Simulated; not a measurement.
A barrier at the coupled-cluster level

Start structure (SiH₄O, closed shell), relaxed at PBE0-D4/def2-TZVP:

Si1  (-0.779, 0.685, -0.669)
H2  (1.543, -0.376, -0.542)
O3  (0.974, -0.021, 0.148)
H4  (-1.383, -0.706, -0.448)
H5  (-1.156, 1.145, 0.732)
H6  (0.800, -0.727, 0.780)
(Å)

The step: SiH₂ + H₂O → SiH₄O ([OH][SiH3]); bonds formed: Si1–H2; dative contacts that become bonds: Si1–O3; bonds broken: H2–O3. Program: an electronic-structure code. Basis: def2-TZVPP and def2-QZVPP. Cores are frozen in the correlated methods. Extrapolation: Hartree–Fock as exp(−7.88 √X), correlation as X^−2.97. Energies below are by CCSD(T) at an estimated basis limit (MP2 extrapolated from triple and quadruple zeta, plus CCSD(T) − MP2 in triple zeta).

Q: What are the electronic barrier and the energy of the step, from the start structure to the end structure? (An estimate is asked for; the value comes from the calculation.)

A: The calculation gives: Barrier 1.006 eV; step energy -2.587 eV (downhill); reverse barrier, their difference, 3.594 eV. Barrier and step energy count from the start structure, the reverse barrier from the end structure.

The saddle point: One imaginary mode of 1526i cm⁻¹.
```csv
pair,start (Å),saddle (Å),end (Å)
Si1–H2,2.56,1.63,1.49
Si1–O3,2.06,1.90,1.65
H2–O3,0.96,1.26,2.60
```

Zero-point energy (harmonic, PBE0-D4): ZPE is 1.079 eV at the start and 0.941 eV at the saddle, so the barrier goes from 1.006 to 0.869 eV.

First-order rate constant out of the start structure at 298 K by transition-state theory, with harmonic vibrational free energies alone and no tunnelling: ΔA‡ = 0.887 eV, so k = (kB T/h) exp(−ΔA‡/kB T) ≈ 10^-2 s⁻¹ (an order of magnitude at best: rotation, the number of equivalent paths and anharmonicity are left out).

No T1 diagnostic of these runs exceeds 0.016. The restricted Hartree–Fock reference is unstable towards an unrestricted one at one or more of these structures.

Losses and insertions of silylenes and their heavier kin drive the gas-phase chemistry of silicon and germanium vapour deposition.

Labels in which every atom is bracketed show which atoms are joined, not bond orders.

For scale, one of the runs: CCSD(T)/def2-TZVPP, 129 basis functions, launched by `dft run in.yaml --threads 2 --pin off --events-out ev --progress --plain --max-ram 4352MiB`. The run took about 6.5 s on 2 CPU threads of an Arm Neoverse V1 (shared host).
